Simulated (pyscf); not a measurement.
`[NH2][B]([NH2])[NH2]` + `[Cl]` [doublet] → `[NH][B]([NH2])[Cl]` [doublet] + `[NH3]`, a concerted two-bond exchange (doublet surface; B–N, H–N broken, B–Cl, H–N formed). Optimised with ωB97X-D3(BJ)/def2-SVP in PySCF. Energies in kJ/mol from the separated reactants.

Small-basis levels: PySCF, no dispersion term, spherical d functions. AM1 to PM7: differences of heats of formation from MOPAC. GFN2-xTB: tblite. Open shells are spin-unrestricted. 

| level | barrier | reaction energy |
|---|---|---|
| HF/6-31G* | 188.9 | +41.3 |
| BP86/6-31G* | 60.9 | +12.7 |
| PBE/6-31G* | 51.9 | +13.1 |
| B3LYP/3-21G | 94.9 | +113.0 |
| B3LYP/LANL2DZ | 159.7 | +122.6 |
| M06-2X/6-31G* | 97.5 | +42.8 |
| GFN2-xTB | 149.1 | +89.7 |
| PM3 | ? | -35.0 |
| PM7 | 72.6 | -28.1 |
| ωB97M-D3(BJ)/def2-TZVP | ? | +39.1 |

### Question
Complete the blanks.

### Answer

- PM3, barrier: 18.3
- ωB97M-D3(BJ)/def2-TZVP, barrier: 122.2

Against the last row the barrier runs from -103.9 (PM3) to +66.7 kJ/mol (HF/6-31G*). At B3LYP/3-21G this geometry lies under one side, so the entry may be no barrier of that level: it is a single point on another level's saddle. ωB97M-D3(BJ)/def2-TZVP has limits of its own. On the reactant side the descent ends in what is likely a three-electron adduct, which functionals tend to overbind, 66.1 kJ/mol under the separated species and 183.4 kJ/mol under the saddle at ωB97X-D3(BJ)/def2-TZVP. On the product side the descent ends in an adduct with a B–N contact, 39.5 kJ/mol under the separated species and 122.1 kJ/mol under the saddle at ωB97X-D3(BJ)/def2-TZVP. What is counted as broken (B–N) persists as a longer contact in the product adduct; parting that adduct is a step of its own. Abstraction by the radical was not located in this set and often lies lower. One saddle was located; it need not be the lowest between these sides. Left out: the spin-orbit lowering of Cl.
